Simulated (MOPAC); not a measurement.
# PM6-DH+ run of C6H6 (tetracyclo[2.2.0.02,6.03,5]hexane)

Aim: the adiabatic ionisation energy of C6H6 (tetracyclo[2.2.0.02,6.03,5]hexane) at PM6-DH+, from 2 runs. 

The calculation is run with MOPAC 23.2.5.

3 further runs of the same task are left out: 3 set aside as unsound or not needed.

**1. The system as given**

C6H6 has 12 atoms, charge 0, and is taken as a singlet. As SMILES, `C12C3C1C1C2C31`. All atoms were displaced at random from a relaxed shape. The run starts from this shape.

Bond lengths: C1–C2 1.484 Å, C1–C3 1.506 Å, C2–C3 1.491 Å, C3–C4 1.527 Å, C1–C5 1.555 Å, C4–C5 1.492 Å, C2–C6 1.562 Å, C4–C6 1.511 Å, C5–C6 1.504 Å, C1–H7 1.078 Å, C2–H8 1.088 Å, C3–H9 1.090 Å, C4–H10 1.090 Å, C5–H11 1.086 Å, C6–H12 1.076 Å. Some angles: C1–C2–C3 60.8°, C1–C2–C6 90.5°, C3–C2–C6 90.1°, C2–C1–C3 59.8°, C2–C1–C5 90.3°, C3–C1–C5 88.9°, C1–C3–C2 59.3°, C1–C3–C4 90.6°, C2–C3–C4 90.6°, C3–C4–C5 90.5°.

**2. A structure relaxation at PM6-DH+**

The input, job.mop:

```
cycles=300 gradients precise disp gnorm=0.02 pm6-dh+ aux(precision=6) t=10m threads=1

C12C3C1C1C2C31
C -0.822189 1 -0.788526 1 -0.240611 1
C 0.561066 1 -0.673406 1 -0.764393 1
C 0.351292 1 -0.864518 1 0.699560 1
C 0.301828 1 0.647129 1 0.907245 1
C -0.870179 1 0.748781 1 -0.009667 1
C 0.519257 1 0.876103 1 -0.570479 1
H -1.586670 1 -1.517017 1 -0.457998 1
H 1.074696 1 -1.297869 1 -1.491724 1
H 0.667010 1 -1.700962 1 1.323583 1
H 0.575545 1 1.294472 1 1.739816 1
H -1.673588 1 1.479601 1 -0.036505 1
H 1.023279 1 1.675629 1 -1.085673 1
```

On the command line:

```console
$ mopac job.mop
```

job.out, cut to the lines that bear on the results:

```text
MOPAC v23.2.5
PM6-DH+ CALCULATION RESULTS
[...]
 *  GNORM      - EXIT WHEN GRADIENT NORM DROPS BELOW 0.020
[...]
           Empirical Formula: C6 H6  =    12 atoms
      MOLECULAR POINT GROUP   :   D3h
[...]
 CYCLE:     1 TIME:   0.008 TIME LEFT: 10.00M  GRAD.:   193.244 HEAT:  128.8325
[...]
 CYCLE:    29 TIME:   0.008 TIME LEFT: 10.00M  GRAD.:     0.018 HEAT:  120.3465
[...]
     SCF FIELD WAS ACHIEVED
[...]
                              SUM =        120.34647 KCAL/MOL = FINAL HEAT OF FORMATION
          TOTAL ENERGY            =       -811.47657 EV
          ELECTRONIC ENERGY       =      -3450.20450 EV
          CORE-CORE REPULSION     =       2638.72793 EV
          COSMO AREA              =        113.66 SQUARE ANGSTROMS
          COSMO VOLUME            =        103.55 CUBIC ANGSTROMS
          GRADIENT NORM           =          0.01788          =       0.00516 PER ATOM
          IONIZATION POTENTIAL    =         10.061004 EV
          HOMO LUMO ENERGIES (EV) =        -10.061  1.669
          NO. OF FILLED LEVELS    =         15
          MOLECULAR WEIGHT        =         78.1134         POINT GROUP:  D3h
[...]
                             CARTESIAN COORDINATES
   1    C       -0.851452265    -0.788608368    -0.235796470
   2    C        0.583545725    -0.671199124    -0.793892741
   3    C        0.358515627    -0.885482395     0.718690490
   4    C        0.314709338     0.659011604     0.930986884
   5    C       -0.895234270     0.755898757    -0.023532574
   6    C        0.539776590     0.873298213    -0.581585906
   7    H       -1.648723057    -1.455335241    -0.448801736
   8    H        1.114393290    -1.229253969    -1.523480952
   9    H        0.681188133    -1.641811245     1.389041639
  10    H        0.599868905     1.223372655     1.782872998
  11    H       -1.729948147     1.409949062    -0.055131433
  12    H        1.033163781     1.636061121    -1.129578059
[...]
              NET ATOMIC CHARGES AND DIPOLE CONTRIBUTIONS
  ATOM NO.   TYPE          CHARGE      No. of ELECS.   s-Pop       p-Pop
    1          C          -0.160574        4.1606     1.10746     3.05312
    2          C          -0.160571        4.1606     1.10745     3.05312
    3          C          -0.160591        4.1606     1.10745     3.05314
    4          C          -0.160584        4.1606     1.10745     3.05313
    5          C          -0.160578        4.1606     1.10745     3.05313
    6          C          -0.160588        4.1606     1.10745     3.05313
    7          H           0.160582        0.8394     0.83942
    8          H           0.160580        0.8394     0.83942
    9          H           0.160581        0.8394     0.83942
   10          H           0.160582        0.8394     0.83942
   11          H           0.160580        0.8394     0.83942
   12          H           0.160581        0.8394     0.83942
 DIPOLE           X         Y         Z       TOTAL
 POINT-CHG.     0.000     0.000    -0.000     0.000
 HYBRID         0.000     0.000     0.000     0.000
 SUM            0.000     0.000     0.000     0.000
[...]
 * JOB ENDED NORMALLY *
[...]
```

It took 0.18 s on 1 thread of Arm Neoverse N1, shared host.

Steps, from the record of the run:

| step | energy from the first frame kept (eV) | largest force (eV/Å) |
| --- | --- | --- |
| 0 | 0.0000 | 3.8592 |
| 2 | -0.2717 | 1.1563 |
| 4 | -0.3226 | 1.0648 |
| 6 | -0.3463 | 0.4603 |
| 8 | -0.3561 | 0.4414 |
| 10 | -0.3651 | 0.2037 |
| 12 | -0.3664 | 0.1981 |
| 14 | -0.3676 | 0.0359 |
| 16 | -0.3679 | 0.0169 |
| 18 | -0.3680 | 0.0139 |
| 20 | -0.3680 | 0.0042 |
| 22 | -0.3680 | 0.0026 |
| 24 | -0.3680 | 0.0016 |
| 26 | -0.3680 | 0.0011 |
| 28 | -0.3680 | 0.0004 |

After the run. Bond lengths: C1–C2 1.544 Å, C1–C3 1.544 Å, C2–C3 1.544 Å, C3–C4 1.560 Å, C1–C5 1.560 Å, C4–C5 1.544 Å, C2–C6 1.560 Å, C4–C6 1.544 Å, C5–C6 1.544 Å, C1–H7 1.061 Å, C2–H8 1.061 Å, C3–H9 1.061 Å, C4–H10 1.061 Å, C5–H11 1.061 Å, C6–H12 1.061 Å. Some angles: C1–C2–C3 60.0°, C1–C2–C6 90.0°, C3–C2–C6 90.0°, C2–C1–C3 60.0°, C2–C1–C5 90.0°, C3–C1–C5 90.0°, C1–C3–C2 60.0°, C1–C3–C4 90.0°, C2–C3–C4 90.0°, C3–C4–C5 90.0°.

**3. The doublet cation: a geometry optimisation at PM6-DH+**

The input, calc.mop:

```
PM6-DH+ DISP CHARGE=1 CYCLES=300 DOUBLET UHF GNORM=0.05 AUX(PRECISION=6) T=10M THREADS=1
C6H6

C -0.851452 1 -0.788608 1 -0.235796 1
C 0.583546 1 -0.671199 1 -0.793893 1
C 0.358516 1 -0.885482 1 0.718690 1
C 0.314709 1 0.659012 1 0.930987 1
C -0.895234 1 0.755899 1 -0.023533 1
C 0.539777 1 0.873298 1 -0.581586 1
H -1.648723 1 -1.455335 1 -0.448802 1
H 1.114393 1 -1.229254 1 -1.523481 1
H 0.681188 1 -1.641811 1 1.389042 1
H 0.599869 1 1.223373 1 1.782873 1
H -1.729948 1 1.409949 1 -0.055131 1
H 1.033164 1 1.636061 1 -1.129578 1
```

On the command line:

```console
$ mopac calc.mop
```

calc.out, cut to the lines that bear on the results:

```text
MOPAC v23.2.5
PM6-DH+ CALCULATION RESULTS
[...]
 *  GNORM      - EXIT WHEN GRADIENT NORM DROPS BELOW 0.050
[...]
           Empirical Formula: C6 H6  =    12 atoms
      MOLECULAR POINT GROUP   :   D3h
[...]
 CYCLE:     1 TIME:   0.008 TIME LEFT: 10.00M  GRAD.:   147.902 HEAT:  344.2321
[...]
 CYCLE:    44 TIME:   0.008 TIME LEFT: 10.00M  GRAD.:     0.039 HEAT:  327.9457
[...]
     SCF FIELD WAS ACHIEVED
[...]
                              SUM =        327.94574 KCAL/MOL = FINAL HEAT OF FORMATION
          TOTAL ENERGY            =       -802.47152 EV
          ELECTRONIC ENERGY       =      -3411.09627 EV
          CORE-CORE REPULSION     =       2608.62475 EV
          COSMO AREA              =        116.29 SQUARE ANGSTROMS
          COSMO VOLUME            =        105.98 CUBIC ANGSTROMS
          GRADIENT NORM           =          0.03941          =       0.01138 PER ATOM
          IONIZATION POTENTIAL    =         15.339133 EV
          ALPHA SOMO LUMO (EV)    =        -15.339 -7.041
          BETA  SOMO LUMO (EV)    =        -16.678 -7.417
          NO. OF ALPHA ELECTRONS  =         15
          NO. OF BETA  ELECTRONS  =         14
          MOLECULAR WEIGHT        =         78.1134         POINT GROUP:  Cs
[...]
              NET ATOMIC CHARGES AND DIPOLE CONTRIBUTIONS
  ATOM NO.   TYPE          CHARGE      No. of ELECS.   s-Pop       p-Pop
    1          C          -0.033629        4.0336     1.12833     2.90530
    2          C          -0.173576        4.1736     1.13018     3.04340
    3          C          -0.173732        4.1737     1.13019     3.04355
    4          C           0.100127        3.8999     1.20066     2.69921
    5          C          -0.175807        4.1758     1.13995     3.03585
    6          C           0.099726        3.9003     1.20063     2.69965
    7          H           0.226034        0.7740     0.77397
    8          H           0.235044        0.7650     0.76496
    9          H           0.235067        0.7649     0.76493
   10          H           0.210758        0.7892     0.78924
   11          H           0.239218        0.7608     0.76078
   12          H           0.210773        0.7892     0.78923
 DIPOLE           X         Y         Z       TOTAL
 POINT-CHG.     0.459     1.137     0.231     1.248
 HYBRID         0.409     0.272     0.100     0.501
 SUM            0.868     1.409     0.330     1.687
[...]
 * JOB ENDED NORMALLY *
[...]
```

Run time: 0.32 s. Hardware: 1 thread of Arm Neoverse N1, shared host.

Step by step:

```
step  energy from the first frame kept (eV)  largest force (eV/Å)
   0                                 0.0000                3.2877
   2                                -0.5097                1.8884
   4                                -0.6103                0.5333
   6                                -0.6427                0.4570
   8                                -0.6520                0.2457
  10                                -0.6556                0.1818
  12                                -0.6580                0.1178
  14                                -0.6588                0.0251
  16                                -0.6591                0.0329
  18                                -0.6608                0.1414
  20                                -0.6654                0.3757
  22                                -0.6836                0.1788
  24                                -0.6912                0.2070
  26                                -0.7010                0.0938
  28                                -0.7052                0.0581
  30                                -0.7058                0.0371
  32                                -0.7061                0.0138
  34                                -0.7061                0.0079
  36                                -0.7062                0.0069
  38                                -0.7062                0.0077
  40                                -0.7062                0.0044
  42                                -0.7062                0.0011
  43                                -0.7062                0.0009
```

After the run. Bond lengths: C1–C2 1.541 Å, C1–C3 1.541 Å, C2–C3 1.594 Å, C3–C4 1.498 Å, C1–C5 1.589 Å, C4–C5 1.517 Å, C2–C6 1.498 Å, C5–C6 1.517 Å, C1–H7 1.074 Å, C2–H8 1.083 Å, C3–H9 1.083 Å, C4–H10 1.076 Å, C5–H11 1.087 Å, C6–H12 1.076 Å. Some angles: C1–C2–C3 58.8°, C1–C2–C6 90.5°, C3–C2–C6 96.9°, C2–C1–C3 62.3°, C2–C1–C5 87.8°, C3–C1–C5 87.8°, C1–C3–C2 58.8°, C1–C3–C4 90.5°, C2–C3–C4 96.9°, C3–C4–C5 92.1°. A long bond or contact: C4–C6 1.952 Å.

**4. Results**

At PM6-DH+:

```
                                                               quantity           value
                                run 1, PM6-DH+: total energy at the end    -29.82121 Eh
                                          run 1, PM6-DH+: dipole moment          0.00 D
                                            run 1, PM6-DH+: HOMO energy       -10.06 eV
                                            run 1, PM6-DH+: LUMO energy         1.67 eV
                                          run 1, PM6-DH+: HOMO–LUMO gap        11.73 eV
                                      run 1, PM6-DH+: dispersion energy    -1.45 kJ/mol
                                      run 1, PM6-DH+: heat of formation  120.3 kcal/mol
                                doublet cation: total energy at the end    -29.49028 Eh
                             doublet cation: HOMO energy (over α and β)       -15.34 eV
                             doublet cation: LUMO energy (over α and β)        -7.42 eV
                                      doublet cation: dispersion energy    -1.71 kJ/mol
                                      doublet cation: heat of formation  327.9 kcal/mol
                                                   doublet cation: ⟨S²⟩           0.765
adiabatic ionisation energy (to the doublet cation, no zero-point term)        9.002 eV
```

What this shows: The adiabatic ionisation energy (to the doublet cation, no zero-point term) is 9.00 eV (869 kJ/mol). The second species lost a bond as it relaxed, so this leads to another structure. The optimisation (run 1, PM6-DH+) took 28 steps and changed the energy by -0.368 eV. The optimisation (doublet cation) took 43 steps and changed the energy by -0.706 eV.
